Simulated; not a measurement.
Species: C$_{4}$H$_{6}$, SMILES `C1[C@H]2[C@@H]1C2` with one electron removed (charge 1, multiplicity 2), formula C$_{4}$H$_{6}$.

Question: How many basis functions does frozen-core CCSD(T)/cc-pVTZ // B3LYP-D3(BJ)/def2-TZVP use, how many core orbitals are frozen, and how many electrons are correlated?

Answer: 204 basis functions and 4 frozen orbitals, which leaves 21 correlated electrons. Core time is of the order of minutes.
